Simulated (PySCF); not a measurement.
**doublet PH+: levels of theory compared**

Aim: a comparison of 6 runs (U-r2SCAN/cc-pVTZ, U-wB97X/cc-pVTZ, UB2PLYP/cc-pVTZ, UB3LYP/cc-pVTZ, UM06-2X/cc-pVTZ, UTPSS/cc-pVTZ) of doublet PH+. 

Program for the calculation: PySCF 2.14.0.

6 further runs of the same task are left out: 6 set aside as unsound or not needed. Runs told in other sessions of the task aren't counted.

## (1) The structure to begin with

PH+: 2 atoms, total charge +1, spin state doublet. SMILES of the parent species: `[PH]`. The shape is that of a GFN2-xTB optimisation. That shape belongs to the parent species and isn't relaxed for this state.

Bond lengths: P1–H2 1.399 Å.

## (2) A single-point energy at U-r2SCAN/cc-pVTZ (run 1)

Contents of input.py:

```python
from pyscf import gto, dft

system = gto.Mole()
system.atom = '''
P      0.000000     0.000000     0.000000
H      0.000000     0.000000     2.643859
'''
system.basis = 'cc-pvtz'
system.verbose = 4
system.unit = 'bohr'
system.charge = 1
system.spin = 1
system.max_memory = 1860
system.build()

calc0 = dft.UKS(system, xc='r2scan')
calc0.grids.level = 5
calc0.conv_tol = 1e-10
calc0.kernel()
if not calc0.converged:
    calc0 = calc0.newton().run(calc0.mo_coeff, calc0.mo_occ)

e_final = calc0.e_tot
print(f'total energy: {e_final:.8f} hartree')
```

Launch:

```
$ OMP_NUM_THREADS=1 python input.py
```

The log of the run:

```text
PySCF version 2.14.0

[INPUT] num. atoms = 2
[INPUT] num. electrons = 15
[INPUT] charge = 1
[INPUT] spin (= nelec alpha-beta = 2S) = 1
[INPUT] symmetry False subgroup None
[INPUT] Mole.unit = bohr
[INPUT] Symbol           X                Y                Z      unit          X                Y                Z       unit  Magmom
[INPUT]  1 P      0.000000000000   0.000000000000   0.000000000000 AA    0.000000000000   0.000000000000   0.000000000000 Bohr   0.0
[INPUT]  2 H      0.000000000000   0.000000000000   1.399069931686 AA    0.000000000000   0.000000000000   2.643859000000 Bohr   0.0

nuclear repulsion = 5.6735249497042
number of shells = 15
number of NR pGTOs = 75
number of NR cGTOs = 48
basis = cc-pvtz
ecp = {}

[... 35 lines left out ...]
[... the frontier-level lines of each cycle are left out ...]
[... 44 lines left out ...]
converged SCF energy = -341.478657062927  <S^2> = 0.75879743  2S+1 = 2.0087782
total energy: -341.47865706 hartree
```

It took 7.2 s on 1 thread of Arm Neoverse V1, shared host; peak memory 0.28 GiB.

## (3) A single-point energy at U-wB97X/cc-pVTZ (run 2)

Contents of run.py:

```python
from pyscf import gto, dft

system = gto.Mole()
system.atom = 'P 0.000000 0.000000 0.000000; H 0.000000 0.000000 1.399070'
system.charge = 1
system.basis = 'cc-pvtz'
system.max_memory = 1860
system.verbose = 3
system.spin = 1
system.build()

calc0 = dft.UKS(system)
calc0.xc = 'wb97x'
calc0.conv_tol = 1e-10
calc0.grids.level = 5
calc0.kernel()
if not calc0.converged:
    calc0 = calc0.newton().run(calc0.mo_coeff, calc0.mo_occ)

e_tot = calc0.e_tot
print(f'total energy: {e_tot:.8f} hartree')
```

Launch:

```
$ OMP_NUM_THREADS=1 python run.py
```

The log of the run:

```text
WARN: HOMO -0.20416508542455 >= LUMO -0.204165085424549

converged SCF energy = -341.506579976368  <S^2> = 0.75457689  2S+1 = 2.0045717
total energy: -341.50657998 hartree
```

It took 4.5 s on 1 thread of Arm Neoverse V1, shared host; peak memory 0.26 GiB.

## (4) The energy at UB2PLYP/cc-pVTZ (run 3)

Contents of calc.py:

```python
from pyscf import gto, dft, mp

molecule = gto.Mole()
molecule.atom = '''
P        0.000000       0.000000       0.000000
H        0.000000       0.000000       1.399070
'''
molecule.spin = 1
molecule.max_memory = 1860
molecule.charge = 1
molecule.basis = 'cc-pvtz'
molecule.verbose = 4
molecule.build()

myscf = dft.UKS(molecule, xc='0.53*HF + 0.47*B88, 0.73*LYP')
myscf.conv_tol = 1e-10
myscf.grids.level = 5
myscf.kernel()
if not myscf.converged:
    myscf = myscf.newton().run(myscf.mo_coeff, myscf.mo_occ)

pt = mp.MP2(myscf, frozen=5).run()
e_tot = myscf.e_tot + 0.27 * pt.e_corr
print('PT2 part  %.8f' % (0.27 * pt.e_corr))
print('Final energy', e_tot)
```

Launch:

```
$ OMP_NUM_THREADS=1 python calc.py
```

The log of the run:

```text
PySCF version 2.14.0

[INPUT] num. atoms = 2
[INPUT] num. electrons = 15
[INPUT] charge = 1
[INPUT] spin (= nelec alpha-beta = 2S) = 1
[INPUT] symmetry False subgroup None
[INPUT] Mole.unit = angstrom
[INPUT] Symbol           X                Y                Z      unit          X                Y                Z       unit  Magmom
[INPUT]  1 P      0.000000000000   0.000000000000   0.000000000000 AA    0.000000000000   0.000000000000   0.000000000000 Bohr   0.0
[INPUT]  2 H      0.000000000000   0.000000000000   1.399070000000 AA    0.000000000000   0.000000000000   2.643859129095 Bohr   0.0

nuclear repulsion = 5.67352467267542
number of shells = 15
number of NR pGTOs = 75
number of NR cGTOs = 48
basis = cc-pvtz
ecp = {}

[... 34 lines left out ...]
[... the frontier-level lines of each cycle are left out ...]
[... 3 lines left out ...]
[... 42 lines left out ...]
converged SCF energy = -341.364162002047  <S^2> = 0.75787134  2S+1 = 2.0078559
[... 1 line left out ...]
******** <class 'pyscf.mp.ump2.UMP2'> ********
nocc = (np.int64(3), np.int64(2)), nmo = (43, 43)
frozen orbitals 5
E(UMP2) = -341.477057147174  E_corr = -0.112895145126954
E(SCS-UMP2) = -341.48714029179  E_corr = -0.122978289743783
E_corr(same-spin) = -0.0144183281637252
E_corr(oppo-spin) = -0.0984768169632289
PT2 part  -0.03048169
Final energy -341.3946436912309
```

It took 3.9 s on 1 thread of Arm Neoverse V1, shared host; peak memory 0.26 GiB.

Runs 4 to 5 aren't shown in full; the table further down has their settings and results.

## (5) The energy at UTPSS/cc-pVTZ (run 6)

Contents of run.py:

```python
from pyscf import gto, dft

mol = gto.M(
    atom='''
P      0.000000     0.000000     0.000000
H      0.000000     0.000000     2.643859
''',
    charge=1,
    spin=1,
    verbose=3,
    unit='bohr',
    basis='cc-pvtz',
    max_memory=1860,
)

mf = dft.UKS(mol)
mf.xc = 'tpss'
mf.grids.level = 5
mf.conv_tol = 1e-10
mf.kernel()
if not mf.converged:
    mf = mf.newton().run(mf.mo_coeff, mf.mo_occ)

e_final = mf.e_tot
print('E(%s) = %.9f' % ('TPSS', e_final))
```

Launch:

```
$ OMP_NUM_THREADS=1 python run.py
```

The log of the run:

```text
converged SCF energy = -341.536567127259  <S^2> = 0.75627376  2S+1 = 2.006264
E(TPSS) = -341.536567127
```

Run time: 7.5 s. Hardware: 1 thread of Arm Neoverse V1, shared host; peak memory 0.28 GiB.

## (6) All runs side by side

```csv
run,level,frozen core orbitals,energy (Eh),HOMO energy (eV),LUMO energy (eV),⟨S²⟩,wall time
1,U-r2SCAN/cc-pVTZ,–,-341.478657,-15.06,-14.06,0.759,7.2 s
2,U-wB97X/cc-pVTZ,–,-341.506580,-18.28,-10.57,0.755,4.5 s
3,UB2PLYP/cc-pVTZ,5,-341.394644,-17.08,-11.46,0.758,3.9 s
4,UB3LYP/cc-pVTZ,–,-341.535774,-15.60,-13.33,0.754,3.6 s
5,UM06-2X/cc-pVTZ,–,-341.494365,-16.80,-11.90,0.754,7.2 s
6,UTPSS/cc-pVTZ,–,-341.536567,-14.85,-14.17,0.756,7.5 s
```

## (7) What came out

```
                                 quantity          value
                      run 6: total energy  -341.53657 Eh
run 6: HOMO energy (highest over α and β)      -14.85 eV
 run 6: LUMO energy (lowest over α and β)      -14.17 eV
                              run 6: ⟨S²⟩          0.756
```

Totals of different functionals can't be ranked against each other. All runs together took 34 s, the longest 7.5 s.
